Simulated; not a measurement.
The Si1–O2 bond of SiO is stretched (multiplicity 1).


Cores are frozen in the correlated methods.

Programs: an electronic-structure code.

Natural occupations of CASSCF(10,8)/cc-pV(T+d)Z:

| R (Å) | occupations |
|---|---|
| 1.513 | 1.998 1.997 1.975 1.954 1.954 0.048 0.048 0.026 |
| 2.648 | 1.999 1.972 1.780 1.683 1.683 0.327 0.327 0.229 |
| 6.053 | 2.000 2.000 1.959 1.000 1.000 1.000 1.000 0.041 |

**Question.** Count the electrons that have left the 5 most occupied orbitals, and the effectively unpaired electrons Σ min(n, 2 − n).

**Answer.** 
- R = 1.513 Å: 0.12 electrons in the weakly occupied orbitals, 0.24 unpaired
- R = 2.648 Å: 0.88 electrons in the weakly occupied orbitals, 1.77 unpaired
- R = 6.053 Å: 2.04 electrons in the weakly occupied orbitals, 4.08 unpaired
Each bonding pair that breaks into one electron on either fragment adds two; pairs that stay whole add only the little that their own correlation moves into empty orbitals.
